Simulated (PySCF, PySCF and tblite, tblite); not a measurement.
**C₃H₆FNO: conformers and averaged spectra**

Which conformers does C₃H₆FNO (`[H]/N=C(\CO)CF`) populate, and what do their averaged NMR parameters look like?

Computed with tblite 0.8.0 (tight binding) and PySCF 2.14.0 (DFT, with response routines of our own); each step states its level. Atoms count from 0 throughout.

## Step 1: The starting structure

12 atoms, charge 0, multiplicity 1; geometry from: MMFF94s geometry.

Bonds of the start (Å): C1–C2 1.52, C1–C4 1.51, C2–H7 1.09, C2–H8 1.09, C2–O3 1.44, C4–F5 1.37, C4–H10 1.08, C4–H11 1.09, N0–C1 1.29, N0–H6 1.04, O3–H9 0.96.

## Step 2: GFN2-xTB relaxation, conformer 1

The job: settings as JSON, then the geometry in Å.

```
{"job": {"xc": "GFN2-xTB", "basis": "xTB", "kind": "relax"}, "charge": 0, "multiplicity": 1}
N     -0.256200     1.651900    -0.163800
C      0.168600     0.443500    -0.029700
C     -0.753300    -0.689800     0.385100
O     -2.114300    -0.274600     0.194000
C      1.634000     0.112700    -0.168000
F      1.810700    -1.082800    -0.803700
H     -1.278000     1.656000     0.038800
H     -0.594400    -0.915300     1.441700
H     -0.564800    -1.581600    -0.218900
H     -2.277000    -0.254500    -0.754200
H      2.091300     0.049500     0.813000
H      2.134600     0.884400    -0.760300
```

Run with:

```console
$ OMP_NUM_THREADS=1 python ens_run.py task.json out
```

This one command runs the whole study; its stages follow in the order run.

The program printed:

```text
step      E/eV     max force
  0    -575.71381    2.168
  1    -575.75679    2.045
  2    -575.78441    0.333
  3    -575.79116    0.254
  4    -575.80378    0.222
  5    -575.80815    0.227
  6    -575.81810    0.217
  7    -575.82250    0.160
  8    -575.82571    0.146
  9    -575.82767    0.124
 10    -575.82940    0.100
 11    -575.83052    0.078
 12    -575.83115    0.065
 13    -575.83151    0.051
 14    -575.83181    0.043
 15    -575.83206    0.050
 16    -575.83227    0.051
 17    -575.83243    0.036
 18    -575.83243    0.036
 19    -575.83250    0.028
 20    -575.83262    0.044
 21    -575.83265    0.033
 22    -575.83271    0.040
 23    -575.83290    0.044
 24    -575.83298    0.033
 25    -575.83317    0.041
 26    -575.83335    0.049
 27    -575.83356    0.050
 28    -575.83378    0.057
 29    -575.83405    0.052
 30    -575.83436    0.060
 31    -575.83462    0.052
 32    -575.83481    0.044
 33    -575.83499    0.052
 34    -575.83527    0.095
 35    -575.83571    0.121
 36    -575.83625    0.102
 37    -575.83674    0.067
 38    -575.83712    0.061
 39    -575.83745    0.070
 40    -575.83781    0.075
 41    -575.83812    0.044
 42    -575.83832    0.039
 43    -575.83847    0.041
 44    -575.83857    0.061
 45    -575.83869    0.044
 46    -575.83881    0.023
 47    -575.83888    0.028
 48    -575.83895    0.025
 49    -575.83900    0.022
 50    -575.83905    0.022
 51    -575.83910    0.023
 52    -575.83918    0.030
 53    -575.83927    0.032
 54    -575.83934    0.024
 55    -575.83940    0.016
 56    -575.83945    0.027
 57    -575.83952    0.028
 58    -575.83959    0.022
 59    -575.83964    0.015
 60    -575.83968    0.020
 61    -575.83971    0.025
 62    -575.83976    0.023
 63    -575.83981    0.019
 64    -575.83987    0.023
 65    -575.83992    0.024
 66    -575.83997    0.021
 67    -575.84001    0.016
 68    -575.84005    0.019
 69    -575.84009    0.024
 70    -575.84013    0.031
 71    -575.84017    0.019
 72    -575.84020    0.012
 73    -575.84022    0.012
 74    -575.84024    0.016
 75    -575.84028    0.021
 76    -575.84032    0.019
 77    -575.84036    0.014
 78    -575.84040    0.018
 79    -575.84046    0.021
 80    -575.84054    0.026
 81    -575.84067    0.035
 82    -575.84081    0.034
 83    -575.84092    0.025
 84    -575.84097    0.019
 85    -575.84099    0.030
 86    -575.84103    0.011
 87    -575.84105    0.008
 88    -575.84107    0.007
 89    -575.84108    0.009
 90    -575.84109    0.010
 91    -575.84110    0.007
 92    -575.84111    0.010
 93    -575.84111    0.003
```

Relaxing gained 0.127 eV and moved the atoms by 0.23 Å on average (rms).

**GFN2-xTB relaxation, conformer 2**

The job: settings as JSON, then the geometry in Å.

```
{"job": {"xc": "GFN2-xTB", "basis": "xTB", "kind": "relax"}, "charge": 0, "multiplicity": 1}
N     -0.229900     1.733200    -0.021700
C     -0.344700     0.443900    -0.045000
C      0.898100    -0.447200     0.087600
O      2.046200     0.378300     0.210200
C     -1.682800    -0.236200    -0.114900
F     -1.594200    -1.463600    -0.707600
H      0.774200     1.952900     0.061300
H      0.985700    -1.050100    -0.813800
H      0.797400    -1.087100     0.966300
H      2.811900    -0.224700     0.174400
H     -2.377400     0.371900    -0.711500
H     -2.083200    -0.372000     0.888700
```

The program printed:

```text
step      E/eV     max force
  0    -575.66924    2.587
  1    -575.71318    2.557
  2    -575.75339    0.369
  3    -575.76105    0.345
  4    -575.78013    0.239
  5    -575.78608    0.218
  6    -575.79641    0.198
  7    -575.80036    0.157
  8    -575.80266    0.098
  9    -575.80357    0.100
 10    -575.80440    0.100
 11    -575.80528    0.095
 12    -575.80630    0.094
 13    -575.80723    0.097
 14    -575.80796    0.073
 15    -575.80850    0.050
 16    -575.80897    0.070
 17    -575.80936    0.060
 18    -575.80963    0.037
 19    -575.80963    0.037
 20    -575.80972    0.029
 21    -575.80990    0.035
 22    -575.80995    0.039
 23    -575.81007    0.032
 24    -575.81023    0.036
 25    -575.81032    0.024
 26    -575.81042    0.029
 27    -575.81053    0.025
 28    -575.81064    0.034
 29    -575.81073    0.028
 30    -575.81082    0.032
 31    -575.81089    0.027
 32    -575.81096    0.021
 33    -575.81102    0.023
 34    -575.81109    0.030
 35    -575.81118    0.042
 36    -575.81129    0.037
 37    -575.81142    0.034
 38    -575.81158    0.049
 39    -575.81179    0.057
 40    -575.81204    0.055
 41    -575.81225    0.042
 42    -575.81237    0.025
 43    -575.81244    0.025
 44    -575.81252    0.033
 45    -575.81263    0.038
 46    -575.81276    0.039
 47    -575.81290    0.039
 48    -575.81304    0.038
 49    -575.81319    0.041
 50    -575.81334    0.039
 51    -575.81350    0.044
 52    -575.81367    0.044
 53    -575.81385    0.039
 54    -575.81400    0.028
 55    -575.81408    0.020
 56    -575.81413    0.019
 57    -575.81416    0.023
 58    -575.81420    0.018
 59    -575.81424    0.011
 60    -575.81426    0.010
 61    -575.81427    0.010
 62    -575.81429    0.011
 63    -575.81431    0.011
 64    -575.81433    0.012
 65    -575.81436    0.014
 66    -575.81438    0.014
 67    -575.81442    0.017
 68    -575.81448    0.027
 69    -575.81456    0.031
 70    -575.81462    0.022
 71    -575.81465    0.013
 72    -575.81468    0.012
 73    -575.81470    0.018
 74    -575.81474    0.022
 75    -575.81477    0.017
 76    -575.81479    0.010
 77    -575.81480    0.010
 78    -575.81481    0.013
 79    -575.81483    0.018
 80    -575.81491    0.029
 81    -575.81502    0.030
 82    -575.81515    0.028
 83    -575.81524    0.029
 84    -575.81531    0.027
 85    -575.81537    0.026
 86    -575.81543    0.017
 87    -575.81546    0.036
 88    -575.81549    0.017
 89    -575.81552    0.016
 90    -575.81556    0.023
 91    -575.81558    0.024
 92    -575.81563    0.017
 93    -575.81566    0.008
 94    -575.81565    0.024
 95    -575.81567    0.007
 96    -575.81568    0.005
 97    -575.81569    0.008
 98    -575.81569    0.005
 99    -575.81569    0.005
100    -575.81570    0.004
101    -575.81570    0.004
102    -575.81570    0.004
103    -575.81571    0.004
104    -575.81571    0.003
```

Gain 0.146 eV; displacement 0.24 Å root mean square.

## Step 3: Shieldings, conformer 1: PBE0/pcSseg-1

The job: settings as JSON, then the geometry in Å.

```
{"job": {"xc": "PBE0", "basis": "pcSseg-1", "kind": "nmr", "pop": true}, "charge": 0, "multiplicity": 1}
N     -0.216541     1.638830    -0.110530
C      0.147977     0.441439    -0.005035
C     -0.763667    -0.739204     0.265010
O     -2.121200    -0.381976     0.271853
C      1.615271     0.135721    -0.134332
F      1.846209    -1.192444    -0.384621
H     -1.215279     1.782811     0.039837
H     -0.542065    -1.133325     1.261617
H     -0.555708    -1.534093    -0.464363
H     -2.380703    -0.110783    -0.616534
H      2.129015     0.380088     0.802386
H      2.057890     0.712249    -0.951317
```

The program printed:

```text
coarse grid: 10216 points
cycle   1  E = -347.1424036152  dE =  7.764e-01  |g| = 7.801e-01  |ddm| = 2.987e+00
cycle   2  E = -346.9857002359  dE =  1.567e-01  |g| = 1.212e+00  |ddm| = 1.525e+00
cycle   3  E = -347.2477314670  dE = -2.620e-01  |g| = 1.395e-01  |ddm| = 1.016e+00
cycle   4  E = -347.2513206747  dE = -3.589e-03  |g| = 6.712e-02  |ddm| = 1.523e-01
cycle   5  E = -347.2522011930  dE = -8.805e-04  |g| = 1.392e-02  |ddm| = 6.314e-02
cycle   6  E = -347.2522401518  dE = -3.896e-05  |g| = 3.586e-03  |ddm| = 1.597e-02
cycle   7  E = -347.2522428455  dE = -2.694e-06  |g| = 4.557e-04  |ddm| = 3.295e-03
final grid: 99664 points
cycle   8  E = -347.3030230960  dE = -3.417e-05  |g| = 8.826e-03  |ddm| = 2.203e-02
cycle   9  E = -347.3030122426  dE =  1.085e-05  |g| = 1.194e-02  |ddm| = 1.525e-02
cycle  10  E = -347.3030387307  dE = -2.649e-05  |g| = 1.056e-03  |ddm| = 8.826e-03
cycle  11  E = -347.3030389368  dE = -2.061e-07  |g| = 1.482e-04  |ddm| = 9.116e-04
cycle  12  E = -347.3030389409  dE = -4.100e-09  |g| = 3.753e-05  |ddm| = 1.425e-04
cycle  13  E = -347.3030389410  dE = -1.620e-10  |g| = 2.316e-05  |ddm| = 4.405e-05
converged SCF energy = -347.3030389410

GIAO shielding tensors (ppm)
atom      isotropic    diamagn.    paramagn.     s11        s22        s33       span
  0 N      -61.556     323.269    -384.825   -406.822    -64.004    286.158    692.980
  1 C        1.000     256.507    -255.507   -114.421      2.804    114.617    229.038
  2 C      119.637     245.879    -126.242    102.504    103.632    152.775     50.272
  3 O      324.708     386.864     -62.156    285.390    294.850    393.885    108.495
  4 C       97.704     240.913    -143.209     66.428     79.347    147.337     80.909
  5 F      446.502     472.914     -26.412    417.619    434.381    487.506     69.887
  6 H       20.321      33.748     -13.427     11.003     22.764     27.196     16.193
  7 H       27.326      28.899      -1.573     22.877     27.579     31.523      8.646
  8 H       26.969      29.998      -3.029     21.334     27.042     32.532     11.198
  9 H       31.652      32.466      -0.814     23.365     27.442     44.149     20.784
 10 H       26.218      27.426      -1.208     22.541     26.178     29.934      7.393
 11 H       26.261      27.656      -1.395     22.290     26.241     30.251      7.961
```

Run time: 13 s. Hardware: 1 thread of AMD EPYC 7B13, shared host; peak memory 0.62 GiB.

Key values: HOMO -7.64 eV, LUMO -0.26 eV; dipole 0.74 D.

The fields below are evaluated on a grid from the run's orbitals.

Frontier orbitals at PBE0/pcSseg-1, with the share of their density that lies nearest to each atom:

```
orbital  energy (eV)                                   lies on
   HOMO        -7.64   N0 51 %; H6 10 %; C1, C2 about 9 % each
   LUMO        -0.26  C1 39 %; N0 32 %; H7, H10 about 6 % each
```

ELF in a plane through or near 6 of the atoms.

Ten even steps from ' ' (0.00) to '@' (0.98):
```
                                                        
                                                        
                        ......                          
                    ::##%%##**::......                  
                  ..++%%@@@@%%****%%%%--                
                    ==@@@@@@%%%%@@@@@@**                
                    ..**%%..####@@@@@@::                
            ..::::    ::++##******++::                  
          ..::****--++##==..::==..  ::****--..          
          ..--**++--==@@**==--##==--**%%%%**--          
            ..==--..::%%####@@##==##%%====##++..        
              ::==**==....==++--**++%%##%%%%##--        
          ::==##%%%%##::  ..==****==::++####**::        
          ::==##%%%%%%==  ..==####--....::--::          
            ::==++++++..    ::==--..                    
              ........                                  
                                                        
                                                        
                                                        
                                                        
```
The map spans 9.9 Å across and 8.9 Å up, centred on the molecule. Atoms in the plane (x, y in Å): N0 (0.1, 1.7), C1 (-0.2, 0.4), C2 (0.8, -0.7), O3 (2.2, -0.3), C4 (-1.6, 0.0), H6 (1.1, 1.8).

On the surface of density 0.002 e/bohr³ the electrostatic potential runs from -1.64 V near N0 to 2.29 V near H9.

## Step 4: Single-point energy, conformer 1: B3LYP/def2-TZVP

Changed since step 3:

```diff
@@ -1,2 +1,2 @@
-{"job": {"xc": "PBE0", "basis": "pcSseg-1", "kind": "nmr", "pop": true}, "charge": 0, "multiplicity": 1}
+{"job": {"xc": "B3LYP", "basis": "def2-TZVP", "kind": "sp"}, "charge": 0, "multiplicity": 1}
 N     -0.216541     1.638830    -0.110530
```

The program printed:

```text
coarse grid: 10216 points
cycle   1  E = -347.7331554379  dE =  7.584e-01  |g| = 8.731e-01  |ddm| = 2.588e+00
cycle   2  E = -347.4637678703  dE =  2.694e-01  |g| = 1.500e+00  |ddm| = 2.256e+00
cycle   3  E = -347.8617137322  dE = -3.979e-01  |g| = 1.564e-01  |ddm| = 1.494e+00
cycle   4  E = -347.8659358392  dE = -4.222e-03  |g| = 8.474e-02  |ddm| = 1.744e-01
cycle   5  E = -347.8673313118  dE = -1.395e-03  |g| = 2.319e-02  |ddm| = 8.198e-02
cycle   6  E = -347.8674363411  dE = -1.050e-04  |g| = 5.128e-03  |ddm| = 2.933e-02
cycle   7  E = -347.8674416355  dE = -5.294e-06  |g| = 7.636e-04  |ddm| = 5.776e-03
final grid: 99664 points
cycle   8  E = -347.8644174578  dE = -6.660e-05  |g| = 5.803e-03  |ddm| = 5.578e-02
cycle   9  E = -347.8644136349  dE =  3.823e-06  |g| = 7.395e-03  |ddm| = 1.121e-02
cycle  10  E = -347.8644242722  dE = -1.064e-05  |g| = 1.055e-03  |ddm| = 6.306e-03
cycle  11  E = -347.8644244280  dE = -1.557e-07  |g| = 3.359e-04  |ddm| = 1.164e-03
cycle  12  E = -347.8644244469  dE = -1.897e-08  |g| = 1.165e-04  |ddm| = 3.177e-04
cycle  13  E = -347.8644244493  dE = -2.332e-09  |g| = 5.175e-05  |ddm| = 1.185e-04
cycle  14  E = -347.8644244498  dE = -5.250e-10  |g| = 6.888e-06  |ddm| = 4.228e-05
converged SCF energy = -347.8644244498
```

Run time: 9.1 s. Hardware: 1 thread of AMD EPYC 7B13, shared host; peak memory 0.76 GiB.

This run: HOMO -7.45 eV, LUMO -0.59 eV; dipole 0.79 D.

(Continued in part 2 of 3.)
